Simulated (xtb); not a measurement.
# CSF3 (SMILES FC(F)(F)[S]) at GFN1-xTB

Aim: the vertical doublet–quartet gap of CSF3 at GFN1-xTB, from 2 runs. 

The calculation is run with xtb 6.7.1.

4 further runs of the same task are left out: 4 set aside as unsound or not needed.

### Step 1. The system as given

CSF3 has 5 atoms, charge 0, and is taken as a doublet. SMILES: `FC(F)(F)[S]`. The coordinates come from a PBE0-D4/def2-TZVP relaxation.

Bond lengths: F1–C2 1.331 Å, C2–F3 1.334 Å, C2–F4 1.331 Å, C2–S5 1.802 Å. Angles: F1–C2–F3 108.4°, F1–C2–F4 107.1°, F1–C2–S5 112.5°, F3–C2–F4 108.4°, F3–C2–S5 107.9°, F4–C2–S5 112.5°.

### Step 2. Energy and forces at GFN1-xTB

The input, struc.xyz:

```xyz
5
start
F      0.24800     0.10500     1.33210
C      0.01690    -0.07710     0.03420
F     -1.21900    -0.55830    -0.10920
F      0.87760    -0.99880    -0.39100
S      0.12640     1.45550    -0.90750
```

Launch:

```sh
$ xtb struc.xyz --grad --gfn 1 -u 1 --json --parallel 1 > run.log 2> xtb.err
```

Log:

```text
* xtb version 6.7.1
[...]
          :  # basis functions                  26          :
[...]
          :  # electrons                        31          :
[...]
          :  Hamiltonian                  GFN1-xTB          :
[...]
          :  net charge                          0          :
          :  unpaired electrons                  1          :
[...]
   *** convergence criteria satisfied after 9 iterations ***
[...]
         ::                     SUMMARY                     ::
         :::::::::::::::::::::::::::::::::::::::::::::::::::::
         :: total energy             -21.165365177252 Eh    ::
         :: gradient norm              0.009533819310 Eh/a0 ::
         :: HOMO-LUMO gap              6.412067507252 eV    ::
         ::.................................................::
         :: SCC energy               -21.200821097596 Eh    ::
         :: -> electrostatic           0.059778360388 Eh    ::
         :: repulsion energy           0.036546703392 Eh    ::
         :: dispersion energy         -0.001090783048 Eh    ::
         :: halogen bond corr.         0.000000000000 Eh    ::
         :: add. restraining           0.000000000000 Eh    ::
         :: total charge               0.000000000000 e     ::
         :::::::::::::::::::::::::::::::::::::::::::::::::::::
[...]
        16        1.3827           -0.4816458             -13.1062 (HOMO)
        17                         -0.2460067              -6.6942 (LUMO)
[...]
     #   Z sym  total        # sym  WBO       # sym  WBO       # sym  WBO
 ---------------------------------------------------------------------------
     1   9 F    1.078 --     2 C    0.945
     2   6 C    3.783 --     5 S    0.954     1 F    0.945     4 F    0.945
                             3 F    0.939
     3   9 F    1.075 --     2 C    0.939
     4   9 F    1.078 --     2 C    0.945
     5  16 S    1.083 --     2 C    0.954
 ---------------------------------------------------------------------------
[...]
          | TOTAL ENERGY              -21.165365177252 Eh   |
          | GRADIENT NORM               0.009533819310 Eh/α |
          | HOMO-LUMO GAP               6.412067507252 eV   |
           -------------------------------------------------
[...]
```

Standard error:

```text
normal termination of xtb
```

Wall time 0.034 s (1 thread of Intel Xeon Platinum 8259CL at 2.50GHz (Skylake/Cascade Lake), shared host).

### Step 3. The quartet: energy and one-electron properties at GFN1-xTB

The input, input.inp:

```
$chrg 0
$spin 3
$end
```

The input, in.coord:

```
$coord angs
     0.2480000     0.1050000     1.3321000  F
     0.0169000    -0.0771000     0.0342000  C
    -1.2190000    -0.5583000    -0.1092000  F
     0.8776000    -0.9988000    -0.3910000  F
     0.1264000     1.4555000    -0.9075000  S
$end
```

Launch:

```sh
$ xtb in.coord --lmo --json --gfn 1 --input input.inp > run.log
```

Log:

```text
* xtb version 6.7.1
[...]
          :  # basis functions                  26          :
[...]
          :  # electrons                        31          :
[...]
          :  Hamiltonian                  GFN1-xTB          :
[...]
          :  net charge                          0          :
          :  unpaired electrons                  3          :
[...]
   *** convergence criteria satisfied after 9 iterations ***
[...]
         ::                     SUMMARY                     ::
         :::::::::::::::::::::::::::::::::::::::::::::::::::::
         :: total energy             -20.921293597352 Eh    ::
         :: gradient norm              0.145940655706 Eh/a0 ::
         :: HOMO-LUMO gap              3.075444466601 eV    ::
         ::.................................................::
         :: SCC energy               -20.956749517696 Eh    ::
         :: -> electrostatic           0.055240577487 Eh    ::
         :: repulsion energy           0.036546703392 Eh    ::
         :: dispersion energy         -0.001090783048 Eh    ::
         :: halogen bond corr.         0.000000000000 Eh    ::
         :: add. restraining           0.000000000000 Eh    ::
         :: total charge              -0.000000000028 e     ::
         :::::::::::::::::::::::::::::::::::::::::::::::::::::
[...]
        17        1.0000           -0.2483159              -6.7570 (HOMO)
        18                         -0.1352954              -3.6816 (LUMO)
[...]
     #   Z sym  total        # sym  WBO       # sym  WBO       # sym  WBO
 ---------------------------------------------------------------------------
     1   9 F    1.020 --     2 C    0.906
     2   6 C    3.121 --     4 F    0.914     1 F    0.906     3 F    0.903
                             5 S    0.398
     3   9 F    1.013 --     2 C    0.903
     4   9 F    1.021 --     2 C    0.914
     5  16 S    0.470 --     2 C    0.398
 ---------------------------------------------------------------------------
[...]
          | TOTAL ENERGY              -20.921293597352 Eh   |
          | GRADIENT NORM               0.145940655706 Eh/α |
          | HOMO-LUMO GAP               3.075444466601 eV   |
           -------------------------------------------------
[...]
```

Standard error:

```text
normal termination of xtb
```

It also wrote xtblmoinfo:

```text
5
 9        0.4686520789        0.1984212431        2.5173041706 -0.2406465252E+00
 6        0.0319363715       -0.1456978842        0.0646286335  0.6081186793E+00
 9       -2.3035761459       -1.0550340954       -0.2063580928 -0.2367535742E+00
 9        1.6584236470       -1.8874584533       -0.7388829147 -0.2406531628E+00
16        0.2388613822        2.7504963744       -1.7149264581  0.1099345828E+00
   17    0.40306352   -0.13427498   -0.24831588  -20.95674952
 1       -1.4638304710       -0.7387281656       -0.1020847782
 1        0.3064537942        0.0711220652        1.6362245083
 1        1.0686357021       -1.2650878429       -0.4496970773
 2       -2.5146744251       -0.7670266628       -0.4680154920
 2       -2.2611956596       -1.4560685158       -0.3936305046
 2       -2.4788179398       -1.0746127367        0.2018106580
 2        0.5639812946        0.6265670061        2.5663855076
 2        1.8903299570       -1.6987378597       -1.0635504723
 2        0.0952371508        0.0814310163        2.7282323837
 2        0.8119814396       -0.0660555586        2.6171710491
 2        1.4139519930       -2.2305133343       -0.8808828592
 2        1.9094437361       -1.9901292324       -0.3863981068
 2        0.0491251349        2.2236642838       -2.3364548683
 2        1.0256782770        2.7469325066       -1.4250556231
 2       -0.3721047044        2.9618637562       -1.1839931011
 1        0.1377195716        0.7863610387       -0.4937746823
 2        0.2914864719        3.7444777489       -2.3323836327
  0.016916  0.274904  0.012880  0.016917  0.678382
  0.016632  0.076605  0.017507  0.016634  0.872621
```

Wall time 0.043 s (1 thread of Intel Xeon Platinum 8259CL at 2.50GHz (Skylake/Cascade Lake), shared host).

Atomic charges (e):

```csv
atom,Mulliken,CM5
F1,-0.241,-0.260
C2,+0.608,+0.677
F3,-0.237,-0.256
F4,-0.241,-0.260
S5,+0.110,+0.100
```

### Step 4. Results

At GFN1-xTB:

| quantity | value |
| --- | --- |
| doublet: total energy | -21.16537 Eh |
| doublet: dipole moment | 1.19 D |
| doublet: HOMO energy (partly filled) | -13.11 eV |
| doublet: LUMO energy | -6.69 eV |
| doublet: dispersion energy | -2.86 kJ/mol |
| doublet: largest force on an atom | 0.304 eV/Å |
| quartet: total energy | -20.92129 Eh |
| quartet: dipole moment | 1.02 D |
| quartet: HOMO energy (partly filled) | -6.76 eV |
| quartet: LUMO energy | -3.68 eV |
| quartet: dispersion energy | -2.86 kJ/mol |
| vertical energy of the quartet above the doublet | 6.642 eV |

What this shows: The method runs without spin polarisation, so open shells lack the exchange term that lowers high spin: such gaps come out too high and can have the wrong sign. The largest force (doublet) is 0.30 eV/Å: the shape isn't a stationary point for this species at this level. At this shape the quartet lies 6.64 eV (641 kJ/mol) above the doublet.
